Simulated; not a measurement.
Born–Oppenheimer molecular dynamics of C2H6O (9 atoms, charge 0, multiplicity 1). It starts at the highest image of a converged band, a first-order saddle point between two minima.

Theory: UKS PBE-D4/def2-SVP.

```
ensemble                      : NVE (velocity Verlet)
time step                     : 0.5 fs
steps asked                   : 200
starting velocities drawn for : 100 K
seed                          : 2682
```

Frames 1 fs apart, positions in Å, forces in eV/Å.

Velocities at 40.0 fs (Å/ps):

```
C 0.06 -0.08 -0.41
C 0.74 0.86 -0.27
O -0.95 -0.04 1.29
H -7.33 -8.26 -6.53
H 7.20 11.56 -4.37
H -8.04 -7.19 9.25
H -1.77 1.41 -1.63
H 2.80 8.02 1.86
H 12.69 -14.20 -11.01
```

```xyz
9
Properties=species:S:1:pos:R:3:forces:R:3 time_fs=40.0 energy_less_start_eV=0.028 T=69
C -0.544 0.549 -0.406 0.03 -0.10 -0.19
C 0.295 -0.662 0.003 -0.24 -0.04 -0.57
O 1.040 -0.456 1.177 0.09 0.23 0.40
H -1.127 0.372 -1.344 0.26 -0.05 0.19
H 0.173 1.391 -0.622 -0.61 -0.06 0.30
H -1.302 0.775 0.386 0.42 0.31 -0.15
H 0.958 -0.934 -0.861 0.04 0.01 0.09
H -0.367 -1.542 0.160 -0.02 -0.08 0.06
H 1.104 0.508 1.331 0.04 -0.22 -0.13
9
Properties=species:S:1:pos:R:3:forces:R:3 time_fs=41.0 energy_less_start_eV=0.045 T=51
C -0.544 0.549 -0.406 -0.09 0.09 -0.23
C 0.296 -0.661 0.002 -0.14 0.09 -0.55
O 1.039 -0.456 1.178 0.02 -0.48 0.25
H -1.133 0.363 -1.349 0.39 0.03 0.40
H 0.177 1.402 -0.625 -0.82 -0.30 0.35
H -1.308 0.769 0.395 0.59 0.29 -0.35
H 0.957 -0.932 -0.862 0.06 -0.01 0.08
H -0.364 -1.534 0.162 -0.12 -0.23 0.06
H 1.117 0.494 1.319 0.11 0.52 -0.01
9
Properties=species:S:1:pos:R:3:forces:R:3 time_fs=42.0 energy_less_start_eV=0.056 T=40
C -0.544 0.549 -0.407 -0.16 0.15 -0.22
C 0.296 -0.660 0.001 -0.08 0.17 -0.49
O 1.038 -0.456 1.180 -0.06 -0.97 0.14
H -1.135 0.355 -1.351 0.44 0.08 0.47
H 0.173 1.410 -0.624 -0.87 -0.39 0.34
H -1.308 0.766 0.400 0.64 0.28 -0.44
H 0.956 -0.931 -0.863 0.09 -0.02 0.06
H -0.363 -1.529 0.164 -0.18 -0.31 0.06
H 1.131 0.484 1.308 0.18 1.03 0.07
9
Properties=species:S:1:pos:R:3:forces:R:3 time_fs=43.0 energy_less_start_eV=0.038 T=59
C -0.544 0.549 -0.408 -0.18 0.08 -0.14
C 0.297 -0.659 0.000 -0.07 0.17 -0.40
O 1.037 -0.457 1.182 -0.09 -0.90 0.12
H -1.134 0.348 -1.348 0.39 0.10 0.41
H 0.162 1.415 -0.621 -0.75 -0.34 0.29
H -1.302 0.766 0.400 0.56 0.27 -0.40
H 0.956 -0.930 -0.863 0.12 -0.04 0.03
H -0.363 -1.527 0.168 -0.17 -0.31 0.03
H 1.147 0.484 1.297 0.21 0.98 0.06
9
Properties=species:S:1:pos:R:3:forces:R:3 time_fs=44.0 energy_less_start_eV=0.004 T=96
C -0.544 0.549 -0.409 -0.13 -0.12 -0.02
C 0.297 -0.658 -0.002 -0.10 0.10 -0.28
O 1.036 -0.458 1.183 -0.05 -0.32 0.16
H -1.128 0.341 -1.341 0.24 0.09 0.22
H 0.142 1.416 -0.614 -0.49 -0.14 0.18
H -1.291 0.768 0.398 0.35 0.26 -0.24
H 0.957 -0.929 -0.862 0.13 -0.06 0.00
H -0.365 -1.527 0.171 -0.10 -0.22 -0.02
H 1.164 0.493 1.286 0.16 0.40 -0.01
9
Properties=species:S:1:pos:R:3:forces:R:3 time_fs=45.0 energy_less_start_eV=-0.015 T=116
C -0.544 0.549 -0.410 -0.03 -0.41 0.12
C 0.297 -0.657 -0.004 -0.15 -0.01 -0.16
O 1.035 -0.460 1.185 0.03 0.43 0.20
H -1.120 0.335 -1.333 0.03 0.05 -0.06
H 0.119 1.417 -0.606 -0.13 0.16 0.04
H -1.277 0.773 0.393 0.06 0.26 0.01
H 0.959 -0.929 -0.862 0.12 -0.06 -0.01
H -0.368 -1.530 0.175 0.00 -0.07 -0.07
H 1.183 0.506 1.276 0.06 -0.34 -0.07
9
Properties=species:S:1:pos:R:3:forces:R:3 time_fs=46.0 energy_less_start_eV=-0.006 T=107
C -0.545 0.549 -0.410 0.07 -0.68 0.26
C 0.298 -0.656 -0.006 -0.17 -0.14 -0.04
O 1.034 -0.461 1.187 0.11 0.97 0.19
H -1.112 0.330 -1.324 -0.18 0.01 -0.34
H 0.094 1.418 -0.598 0.24 0.47 -0.10
H -1.262 0.780 0.387 -0.25 0.24 0.27
H 0.962 -0.929 -0.862 0.09 -0.06 -0.01
H -0.371 -1.533 0.177 0.11 0.08 -0.12
H 1.203 0.515 1.264 -0.03 -0.89 -0.11
9
Properties=species:S:1:pos:R:3:forces:R:3 time_fs=47.0 energy_less_start_eV=0.010 T=90
C -0.545 0.548 -0.411 0.16 -0.81 0.35
C 0.298 -0.654 -0.008 -0.13 -0.24 0.07
O 1.033 -0.462 1.189 0.12 1.15 0.13
H -1.105 0.325 -1.319 -0.35 -0.02 -0.54
H 0.071 1.424 -0.590 0.52 0.66 -0.21
H -1.249 0.789 0.385 -0.48 0.19 0.45
H 0.967 -0.930 -0.861 0.05 -0.05 0.01
H -0.372 -1.536 0.179 0.19 0.19 -0.16
H 1.222 0.517 1.252 -0.08 -1.07 -0.09
9
Properties=species:S:1:pos:R:3:forces:R:3 time_fs=48.0 energy_less_start_eV=0.008 T=92
C -0.545 0.547 -0.412 0.17 -0.69 0.36
C 0.298 -0.654 -0.010 -0.03 -0.29 0.16
O 1.032 -0.462 1.191 0.05 0.93 0.03
H -1.102 0.320 -1.319 -0.40 0.00 -0.55
H 0.053 1.437 -0.584 0.60 0.60 -0.27
H -1.241 0.801 0.387 -0.57 0.09 0.47
H 0.971 -0.932 -0.861 0.00 -0.03 0.04
H -0.372 -1.536 0.179 0.22 0.24 -0.18
H 1.241 0.508 1.239 -0.04 -0.84 -0.06
9
Properties=species:S:1:pos:R:3:forces:R:3 time_fs=49.0 energy_less_start_eV=-0.008 T=109
C -0.546 0.545 -0.412 0.09 -0.30 0.31
C 0.298 -0.653 -0.012 0.12 -0.29 0.24
O 1.031 -0.461 1.193 -0.11 0.36 -0.08
H -1.103 0.315 -1.325 -0.34 0.05 -0.38
H 0.041 1.454 -0.581 0.51 0.29 -0.27
H -1.238 0.813 0.393 -0.49 -0.05 0.31
H 0.976 -0.933 -0.860 -0.04 0.00 0.06
H -0.370 -1.535 0.177 0.19 0.21 -0.18
H 1.259 0.491 1.226 0.08 -0.28 -0.01
9
Properties=species:S:1:pos:R:3:forces:R:3 time_fs=50.0 energy_less_start_eV=-0.012 T=114
C -0.546 0.542 -0.412 -0.08 0.22 0.21
C 0.298 -0.652 -0.013 0.30 -0.21 0.29
O 1.030 -0.461 1.196 -0.33 -0.34 -0.17
H -1.107 0.310 -1.334 -0.19 0.13 -0.09
H 0.034 1.475 -0.581 0.32 -0.15 -0.23
H -1.240 0.824 0.402 -0.30 -0.21 0.04
H 0.980 -0.935 -0.859 -0.07 0.03 0.07
H -0.366 -1.532 0.174 0.11 0.11 -0.15
H 1.278 0.472 1.212 0.26 0.42 0.02
9
Properties=species:S:1:pos:R:3:forces:R:3 time_fs=51.0 energy_less_start_eV=0.003 T=98
C -0.546 0.540 -0.411 -0.29 0.72 0.10
C 0.298 -0.652 -0.015 0.47 -0.08 0.34
O 1.029 -0.460 1.198 -0.52 -0.82 -0.22
H -1.112 0.307 -1.343 -0.02 0.21 0.22
H 0.029 1.494 -0.583 0.12 -0.57 -0.17
H -1.245 0.834 0.411 -0.08 -0.36 -0.24
H 0.984 -0.936 -0.857 -0.08 0.05 0.06
H -0.361 -1.527 0.169 -0.01 -0.04 -0.10
H 1.300 0.456 1.198 0.41 0.89 0.02
```

Of the whole run (100 fs, mean temperature of the second half 90 K): The conserved energy stayed within 0.13 meV per atom of its start (net change 0.073 meV per atom), so the integration is sound. A run of 0.1 ps of so small a system gives no equilibrium averages. The orbitals stay closed-shell, which can raise the energy where a bond breaks towards radicals; this wasn't checked here.

Run time: 4.5 min on 2 threads of Arm Neoverse V1 (shared host), peak memory 0.14 GiB.
